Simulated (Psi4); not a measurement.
**AlH3 (SMILES [AlH3]) at BP86/pcseg-2 (sweep point 3)**

Aim: the vertical electron affinity of AlH3 at BP86/pcseg-2 (sweep point 3), from 2 runs. Input form: a Python script.

The results are computed with Psi4 1.11.

## (1) The structure to begin with

AlH3: 4 atoms, total charge 0, spin state singlet. As SMILES, `[AlH3]`. The coordinates come from a PBE0-D4/def2-TZVP relaxation.

Bond lengths: Al1–H2 1.586 Å, Al1–H3 1.586 Å, Al1–H4 1.586 Å. Angles: H2–Al1–H3 120.0°, H2–Al1–H4 120.0°, H3–Al1–H4 120.0°.

## (2) A single-point energy at BP86/pcseg-2 (sweep point 3)

job.py

```python
import psi4

psi4.set_memory('1600 MB')
psi4.set_num_threads(1)
psi4.set_output_file('psi4.out', False)

molecule = psi4.geometry("""
0 1
Al     0.013700    -0.014800    -0.005100
H      0.633200     0.670900     1.283600
H     -1.340800    -0.832000     0.105100
H      0.749400     0.115700    -1.403900
symmetry c1
""")

psi4.set_options(dict(puream=True, scf_type='pk', dft_radial_points=99, dft_spherical_points=590))

result, w = psi4.energy("bp86/pcseg-2", molecule=molecule, return_wfn=True)
print(f'total energy {result:.8f} hartree = {result * 27.211386:.5f} eV')
```

On the command line:

```bash
$ python job.py
```

psi4.out:

```text
[...]
  Running in c1 symmetry.
[...]
  Nuclear repulsion =   13.592190814956911
[...]
  Multiplicity = 1
[...]
  Nalpha       = 8
  Nbeta        = 8
[...]
    Number of basis functions: 76
[...]
   @RKS iter   1:  -244.17685682502861   -3.44238e-01   3.33614e-03 ADIIS/DIIS
[...]
   @RKS iter   6:  -244.23019803725970   -4.38547e-10   2.46518e-07 DIIS
[...]
    Orbital Energies [Eh]
    ---------------------
    Doubly Occupied:
       1A    -55.400453     2A     -3.938101     3A     -2.546690
       4A     -2.535699     5A     -2.535698     6A     -0.381799
       7A     -0.272625     8A     -0.272615
[...]
  @RKS Final Energy:  -244.23019803725970
   => Energetics <=
    Nuclear Repulsion Energy =             13.5921908149569113
    One-Electron Energy =                -365.8178671893778073
    Two-Electron Energy =                 127.7447541215723561
    DFT Exchange-Correlation Energy =     -19.7492757844111395
    Empirical Dispersion Energy =           0.0000000000000000
    VV10 Nonlocal Energy =                  0.0000000000000000
    Total Energy =                       -244.2301980372596972
[...]
 Multipole Moments:
 ------------------------------------------------------------------------------------
     Multipole            Electronic (a.u.)      Nuclear  (a.u.)        Total (a.u.)
 ------------------------------------------------------------------------------------
 L = 1.  Multiply by 2.5417464519 to convert [e a0] to [Debye]
 Dipole X            :         -0.0010460            0.0006119           -0.0004341
 Dipole Y            :          0.0014808           -0.0008742            0.0006067
 Dipole Z            :         -0.0001350            0.0000874           -0.0000476
 Magnitude           :                                                    0.0007475
[...]
```

Standard output:

```text
total energy -244.23019804 hartree = -6645.84219 eV
```

Wall time 7.8 s (1 thread of Intel Xeon Platinum 8259CL at 2.50GHz (Skylake/Cascade Lake), shared host); peak memory 0.71 GiB.

## (3) The doublet anion at the same level

run.py

```python
import psi4

psi4.set_memory('1600 MB')
psi4.set_num_threads(1)
psi4.core.set_output_file('psi4.out', False)

m = psi4.geometry("""
-1 2
Al     0.013700    -0.014800    -0.005100
H      0.633200     0.670900     1.283600
H     -1.340800    -0.832000     0.105100
H      0.749400     0.115700    -1.403900
symmetry c1
""")

psi4.set_options({
    'reference': 'uks',
    'puream': True,
    'scf_type': 'pk',
    'dft_radial_points': 99,
    'dft_spherical_points': 590,
    'maxiter': 100,
})

e, wfn = psi4.energy("bp86/pcseg-2", return_wfn=True)
print('E =', round(e, 9))
```

On the command line:

```bash
$ python run.py
```

psi4.out:

```text
[...]
  Running in c1 symmetry.
[...]
  Nuclear repulsion =   13.592190814956911
[...]
  Multiplicity = 2
[...]
  Nalpha       = 9
  Nbeta        = 8
[...]
    Number of basis functions: 76
[...]
   @UKS iter   1:  -244.10197692108363   -2.69358e-01   4.77775e-03 ADIIS/DIIS
[...]
   @UKS iter   7:  -244.24379328576299   -3.07598e-08   4.68375e-07 DIIS
[...]
   @S^2 Observed:                7.531983072E-01
[...]
    Orbital Energies [Eh]
    ---------------------
    Alpha Occupied:
       1A    -55.161243     2A     -3.700819     3A     -2.306318
       4A     -2.300117     5A     -2.300117     6A     -0.173910
       7A     -0.069129     8A     -0.069121     9A      0.072639
    Alpha Virtual:
      10A      0.170741    11A      0.170743    12A      0.176840
      13A      0.245776    14A      0.253607    15A      0.263783
      16A      0.263789    17A      0.408001    18A      0.408010
      19A      0.445820    20A      0.571654    21A      0.571659
      22A      0.746221    23A      0.771483    24A      0.771497
      25A      0.857431    26A      0.939018    27A      0.939032
[...]
  @UKS Final Energy:  -244.24379328576299
   => Energetics <=
    Nuclear Repulsion Energy =             13.5921908149569113
    One-Electron Energy =                -369.4366038533363508
    Two-Electron Energy =                 131.5073404872865126
    DFT Exchange-Correlation Energy =     -19.9067207346700386
    Empirical Dispersion Energy =           0.0000000000000000
    VV10 Nonlocal Energy =                  0.0000000000000000
    Total Energy =                       -244.2437932857629903
[...]
 Multipole Moments:
 ------------------------------------------------------------------------------------
     Multipole            Electronic (a.u.)      Nuclear  (a.u.)        Total (a.u.)
 ------------------------------------------------------------------------------------
 L = 1.  Multiply by 2.5417464519 to convert [e a0] to [Debye]
 Dipole X            :         -0.0005989            0.0006119            0.0000130
 Dipole Y            :          0.0007327           -0.0008742           -0.0001415
 Dipole Z            :          0.0000563            0.0000874            0.0001437
 Magnitude           :                                                    0.0002021
[...]
```

On the terminal:

```text
E = -244.243793286
```

Wall time 10 s (1 thread of Intel Xeon Platinum 8259CL at 2.50GHz (Skylake/Cascade Lake), shared host); peak memory 0.71 GiB.

## (4) What came out

Level: BP86/pcseg-2 (sweep point 3).

```
                                         quantity          value
                       singlet AlH3: total energy  -244.23020 Eh
                      singlet AlH3: dipole moment         0.00 D
                        singlet AlH3: HOMO energy       -7.42 eV
                        singlet AlH3: LUMO energy       -2.60 eV
                      singlet AlH3: HOMO–LUMO gap        4.81 eV
                      doublet anion: total energy  -244.24379 Eh
doublet anion: HOMO energy (highest over α and β)        1.98 eV
 doublet anion: LUMO energy (lowest over α and β)        3.05 eV
                              doublet anion: ⟨S²⟩          0.753
vertical electron affinity (to the doublet anion)       0.370 eV
```

**Reading.** At fixed nuclei the extra electron is bound by 0.37 eV (8.5 kcal/mol). The basis has no diffuse functions, so the error can be as large as this value. The HOMO (doublet anion) lies at positive energy, 1.98 eV, as semi-local functionals often give for anions; only total energies tell whether the electron is bound.
